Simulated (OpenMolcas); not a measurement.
# A workflow on H2O2 (hydrogen peroxide), part 2 of 4

OpenMolcas 26.06. The steps go on from the part before.

### Step 5. A geometry optimisation at CASSCF(14,10)/ANO-R1 (sfX2C) (run 4)

Contents of step4.inp:

```
* H2O2 CASSCF
&GATEWAY
COORD
4
angstrom
O       -0.486800      -0.581100       0.030600
O        0.048300       0.728400       0.206900
H        0.186400      -1.117000       0.467400
H        0.252100       0.969800      -0.704900
BASIS=ANO-R1
GROUP=NoSym
>>> COPY $CurrDir/step2.RasOrb $Project.RasOrb
>>> EXPORT MOLCAS_MAXITER=40
>>> Do While
&SEWARD
&RASSCF
FILEORB=$Project.RasOrb
SPIN=1
NACTEL=14 0 0
INACTIVE=2
RAS2=10
ORBLISTING=Nothing
&SLAPAF
>>> EndDo
```

On the command line:

```console
$ export MOLCAS_MEM=1860
$ pymolcas step4.inp > step4.log
```

The log of the run:

```text
--- Start Module: gateway ---

                                              &GATEWAY

                       available to each process: 1.9 GB of memory, 1 thread

++    Symmetry information:
      ---------------------

                    Character Table for C1

                             E
                    a        1  x, y, xy, Rz, z, xz, Ry, yz, Rx, I
--

++    Basis set information:
      ----------------------

      Basis set label: O.ANO-R...3S2P1D.

      Electronic valence basis set:
      ------------------
      Associated Effective Charge   8.000000 au
      Associated Actual Charge      8.000000 au
      Nuclear Model: Finite nucleus - Gaussian distribution
        Gaussian exponent, Xi/bohr**(-2):  5.86314E+08

      Shell  nPrim  nBasis  Cartesian Spherical Contaminant
         s      13       3        X
         p       8       2        X
         d       4       1                 X

      Basis set label: H.ANO-R...2S1P.

      Electronic valence basis set:
      ------------------
      Associated Effective Charge   1.000000 au
      Associated Actual Charge      1.000000 au
      Nuclear Model: Finite nucleus - Gaussian distribution
        Gaussian exponent, Xi/bohr**(-2):  2.12482E+09

      Shell  nPrim  nBasis  Cartesian Spherical Contaminant
         s       7       2        X
         p       4       1        X
--

++    Molecular structure info:
      -------------------------

                    ************************************************
                    **** Cartesian Coordinates / bohr, angstrom ****
                    ************************************************

     Center  Label                x              y              z                     x              y              z
        1      O1              -0.919919      -1.098120       0.057826             -0.486800      -0.581100       0.030600
        2      O2               0.091274       1.376477       0.390984              0.048300       0.728400       0.206900
        3      H3               0.352245      -2.110824       0.883258              0.186400      -1.117000       0.467400
        4      H4               0.476400       1.832656      -1.332068              0.252100       0.969800      -0.704900

                    ***************************************
                    *    InterNuclear Distances / bohr    *
                    ***************************************

               1 O1            2 O2            3 H3            4 H4
    1 O1       0.000000
    2 O2       2.693906        0.000000
    3 H3       1.823543        3.531530        0.000000
    4 H4       3.531425        1.823549        4.524834        0.000000

                    *******************************************
                    *    InterNuclear Distances / angstrom    *
                    *******************************************

               1 O1            2 O2            3 H3            4 H4
    1 O1       0.000000
    2 O2       1.425554        0.000000
    3 H3       0.964977        1.868805        0.000000
    4 H4       1.868749        0.964981        2.394439        0.000000

                    **************************************
                    *    Valence Bond Angles / degree    *
                    **************************************
                          Atom centers                 Phi
                      2 O2       1 O1       3 H3       101.09
                      1 O1       2 O2       4 H4       101.08

           ***************************************************************
           *              Valence Dihedral Angles / degree               *
           ***************************************************************
                    Atom centers                       Phi1     Phi2     Theta
           3 H3       1 O1       2 O2       4 H4        101.09   101.08   113.39
--

            Nuclear Potential Energy             37.28311876 au

--- Stop Module: gateway /rc=_RC_ALL_IS_WELL_ ---

>>> COPY step2.RasOrb step4.RasOrb

>>> EXPORT MOLCAS_MAXITER = 40

--- Start Module: seward ---

                                              &SEWARD

                       available to each process: 1.9 GB of memory, 1 thread

               SEWARD will generate:
                  Multipole Moment integrals up to order  2
                  Kinetic Energy integrals
                  Nuclear Attraction integrals (finite nuclei - Gaussian type)
                  One-Electron Hamiltonian integrals
                  Velocity integrals
                  Relativistic X2C integrals
                  Orbital angular momentum around ( -0.3652   0.1227   0.1978 )
                  Velocity quadrupole around ( -0.3652   0.1227   0.1978 )
                  Atomic mean-field integrals
                  Two-Electron Repulsion integrals

                   Integrals are discarded if absolute value <: 1.00E-14
                   Integral cutoff threshold is set to       <: 1.00E-16

            Nuclear Potential Energy             37.28311876 au

      Basis set specifications :
      Symmetry species         a
      Basis functions           38

--- Stop Module: seward /rc=_RC_ALL_IS_WELL_ ---
--- Module seward spent 2 seconds ---

--- Start Module: rasscf ---

                                              &RASSCF

                       available to each process: 1.9 GB of memory, 1 thread

      Header of the ONEINT file:
      --------------------------

      OrdInt status: non-squared

[... 9 lines left out ...]
      Nuclear repulsion energy =   37.28311876
[... 68 lines left out ...]
                                         RASSCF iterations: Energy and convergence statistics
[... 9 lines left out ...]
      Convergence after 14 iterations
[... 7 lines left out ...]
      Note: transformation to natural orbitals
[... 2 lines left out ...]
      printout of CI-coefficients larger than  0.05 for root  1
      energy=    -151.037705
      conf/sym  1111111111     Coeff  Weight
[... 5 lines left out ...]
      Natural orbitals and occupation numbers for root  1
[... 3 lines left out ...]
      *                                                    Final results                                                     *
[... 2 lines left out ...]
++    Final optimization conditions:
[... 3 lines left out ...]
      RASSCF energy for state  1                   -151.03770505
[... 9 lines left out ...]
      Final state energy(ies):
[... 2 lines left out ...]
::    RASSCF root number  1 Total energy:   -151.03770505
      Von Neumann Entropy (Root   1) =  0.39057
[... 28 lines left out ...]
      Dipole Moment (debye):
[... 45 lines left out ...]
      Natural orbitals for root   1 are written to the RASORB.1 file
      Spin density orbitals for root   1 are written to the SPDORB.1 file
[... 72 lines left out ...]
 Convergence test a la Schlegel.
 Convergence criterion on gradient/para.<=: 3.0E-04
 Convergence criterion on step/parameter<=: 3.0E-04
 Convergence criterion on energy change <=: 0.0E+00
[... 17 lines left out ...]
  force constant weighted redundant internal coordinates.
[... 16 lines left out ...]
Iter      Energy       Change     Norm      Max    Element    Max     Element     Final Energy Update Update   Index
[... 4 lines left out ...]
       +  Value      Threshold Converged? +  Value      Threshold Converged? +
[... 6 lines left out ...]
 Convergence not reached yet!
[... 86 lines left out ...]
Iter      Energy       Change     Norm      Max    Element    Max     Element     Final Energy Update Update   Index
[... 5 lines left out ...]
       +  Value      Threshold Converged? +  Value      Threshold Converged? +
[... 6 lines left out ...]
 Convergence not reached yet!
[... 54 lines left out ...]
Iter      Energy       Change     Norm      Max    Element    Max     Element     Final Energy Update Update   Index
[... 6 lines left out ...]
       +  Value      Threshold Converged? +  Value      Threshold Converged? +
[... 6 lines left out ...]
 Convergence not reached yet!
[... 54 lines left out ...]
Iter      Energy       Change     Norm      Max    Element    Max     Element     Final Energy Update Update   Index
[... 7 lines left out ...]
       +  Value      Threshold Converged? +  Value      Threshold Converged? +
[... 6 lines left out ...]
 Convergence not reached yet!
[... 54 lines left out ...]
Iter      Energy       Change     Norm      Max    Element    Max     Element     Final Energy Update Update   Index
[... 8 lines left out ...]
       +  Value      Threshold Converged? +  Value      Threshold Converged? +
[... 6 lines left out ...]
 Convergence not reached yet!
[... 54 lines left out ...]
Iter      Energy       Change     Norm      Max    Element    Max     Element     Final Energy Update Update   Index
[... 9 lines left out ...]
       +  Value      Threshold Converged? +  Value      Threshold Converged? +
[... 6 lines left out ...]
 Convergence not reached yet!
[... 54 lines left out ...]
Iter      Energy       Change     Norm      Max    Element    Max     Element     Final Energy Update Update   Index
[... 10 lines left out ...]
       +  Value      Threshold Converged? +  Value      Threshold Converged? +
[... 6 lines left out ...]
 Geometry is converged in   7 iterations to a Minimum Structure
[... 7 lines left out ...]
  Geometrical information of the final structure
[... 2 lines left out ...]
  NOTE: on convergence the final predicted structure will be printed here.
[... 3 lines left out ...]
 * Nuclear coordinates of the final structure / bohr     *
[... 8 lines left out ...]
 * Nuclear coordinates of the final structure / angstrom *
[... 85 lines left out ...]
      Nuclear repulsion energy =   36.03582979
[... 41 lines left out ...]
      highest root included in the CI            1
      max. size of the explicit Hamiltonian    200
--

++    Optimization specifications:
      ----------------------------

      RASSCF algorithm: Conventional
      Maximum number of macro iterations       200
      Maximum number of SX iterations          100
      Threshold for RASSCF energy            1.000E-08
      Threshold for max MO rotation          1.000E-01
      Threshold for max BLB element          1.000E-04
      Level shift parameter                  5.000E-01
      Make Quasi-Newton update
--
      Starting CI array(s) will be read from file

      File JOBOLD not found -- use JOBIPH.
      The MO-coefficients are taken from the file:
      JOBIPH
      Title:(No title given)

      Total molecular charge    0.00

      ************************************************************************************************************************
      *                                            Wave function control section                                             *
      ************************************************************************************************************************

                                         RASSCF iterations: Energy and convergence statistics
                                         ----------------------------------------------------

          iter iter root      energy       change     param      element    value   shift minimum  type update hh:mm:ss
 reading initial CI vectors from JOBIPH
 Nr of preliminary CI iterations:   1
        1   1    6    1  -151.03980072    0.00E+00  -2.92E-05    6  33 1 -9.64E-05   0.00   0.00    SX    NO    0:00:00
        2   1    5    1  -151.03980074   -2.20E-08* -1.29E-05    8  23 1 -1.74E-05   0.00   0.00    SX    NO    0:00:00
        3   1    4    1  -151.03980074   -1.21E-09   6.26E-06    9  16 1 -4.58E-06   0.00   0.00    SX    NO    0:00:00
        4   3    5    1  -151.03980076   -1.47E-08*  6.33E-05    8  27 1  4.29E-05   0.00   0.00    SX    NO    0:00:00
        5   1    4    1  -151.03980076   -3.11E-09  -2.89E-05    8  27 1  7.88E-06   0.00   1.31    QN   YES    0:00:00
      Convergence after  5 iterations
        6   3    4    1  -151.03980076   -1.49E-09  -2.89E-05    8  27 1  1.18E-05   0.00   1.31    QN   YES    0:00:00

      ************************************************************************************************************************
                                                      Wave function printout:
                       occupation of active orbitals, and spin coupling of open shells (u,d: Spin up or down)
      ************************************************************************************************************************

      Note: transformation to natural orbitals
      has been made, which may change the order of the CSFs.

      printout of CI-coefficients larger than  0.05 for root  1
      energy=    -151.039801
      conf/sym  1111111111     Coeff  Weight
             1  2222222000   0.96725 0.93558
           430  2222022020  -0.18074 0.03267
           676  2220222200  -0.05179 0.00268
           736  22ud222u0d   0.09648 0.00931

      Natural orbitals and occupation numbers for root  1
      sym 1:   1.998446   1.997218   1.976198   1.974564   1.924137   1.999212   1.998723   0.025408   0.080684   0.025410

      ************************************************************************************************************************
      *                                                    Final results                                                     *
      ************************************************************************************************************************

++    Final optimization conditions:
      ------------------------------

      Average CI energy                            -151.03980076
      RASSCF energy for state  1                   -151.03980076
      Super-CI energy                                -0.00000000
      RASSCF energy change                            0.00000000
      Max change in MO coefficients               1.335E-05
      Max non-diagonal density matrix element    -2.887E-05
      Maximum BLB matrix element                  1.182E-05
      (orbital pair   8,  27 in symmetry   1)
      Norm of electronic gradient            2.409E-05
--

      Final state energy(ies):
      ------------------------

::    RASSCF root number  1 Total energy:   -151.03980076
      Von Neumann Entropy (Root   1) =  0.44047

      Mulliken population analysis for root number:  1
      -----------------------------------------------

++    Molecular charges:
      ------------------

      Mulliken charges per centre
      ---------------------------

                O1      O2      H3      H4
      Total    8.2300  8.2300  0.7700  0.7700

      N-E     -0.2300 -0.2300  0.2300  0.2300

      Total electronic charge=   18.000000

      Total            charge=   -0.000000
--

      Expectation values of various properties for root number:  1
      -----------------------------------------------------------

++    Molecular properties:
      ---------------------

      Charge (e):
                      =   -0.0000
      Dipole Moment (debye):
      Origin of the operator (angstrom)=   -0.1986    0.0667    0.1076
                   X=  1.5221E+00               Y= -5.1102E-01               Z= -8.2435E-01           Total=  1.8048E+00
      Quadrupole Moment (debye*angstrom):
      Origin of the operator (angstrom)=   -0.1986    0.0667    0.1076
                  XX= -1.1824E+01              XY= -7.9950E-01              XZ= -4.2429E-01              YY= -9.4667E+00
                  YZ= -2.6286E+00              ZZ= -1.0480E+01
      In traceless form (debye*angstrom)
                  XX= -1.8508E+00              XY= -1.1993E+00              XZ= -6.3643E-01              YY=  1.6851E+00
                  YZ= -3.9429E+00              ZZ=  1.6566E-01
--

      LoProp population analysis for root number:  1
      -----------------------------------------------

++    LoProp analysis:
      ----------------

++    Static properties:
      ------------------

      LoProp Charges per center

                   O1       O2       H3       H4
      Nuclear      8.0000   8.0000   1.0000   1.0000
      Electronic  -8.4139  -8.4139  -0.5861  -0.5861

      Total       -0.4139  -0.4139   0.4139   0.4139
--

      Natural Bond Order analysis for root number:  1

++    Natural Bond Order analysis
      ---------------------------
      Based on LoProp computed density
      -------------------------------------------------------------------------------------
      Atom A       Atom B       Bond Order
      -------------------------------------------------------------------------------------
      NBO located      0.999 non-bonded electrons on atom O1
      NBO located      0.999 non-bonded electrons on atom O2
      The remaining    7.853 electrons are to be considered as diffuse
--

--

      Average orbitals are written to the RASORB file
      Natural orbitals for root   1 are written to the RASORB.1 file
      Spin density orbitals for root   1 are written to the SPDORB.1 file

--- Stop Module: last_energy /rc=_RC_ALL_IS_WELL_ ---
--- Module last_energy spent 3 seconds ---

>>> END DO

.##################.
.# Happy landing! #.
.##################.

    Timing: Wall=63.43 User=55.12 System=7.14
```

It took 64 s on 1 thread of AMD EPYC 7R43 (Zen 3), shared host; peak memory 0.41 GiB.

Step by step:

```
step  energy from the first frame kept (eV)  largest force (eV/Å)
   0                                 0.0000                1.6129
   1                                -0.0378                0.9147
   2                                -0.0510                0.1362
   3                                -0.0563                0.0977
   4                                -0.0570                0.0401
   5                                -0.0570                0.0064
   6                                -0.0570                0.0019
```

After the run. Bond lengths: O1–O2 1.491 Å, O1–H3 0.978 Å, O2–H4 0.978 Å. Angles: O1–O2–H4 98.7°, O2–O1–H3 98.7°.

(Part 2 of 4 ends here.)
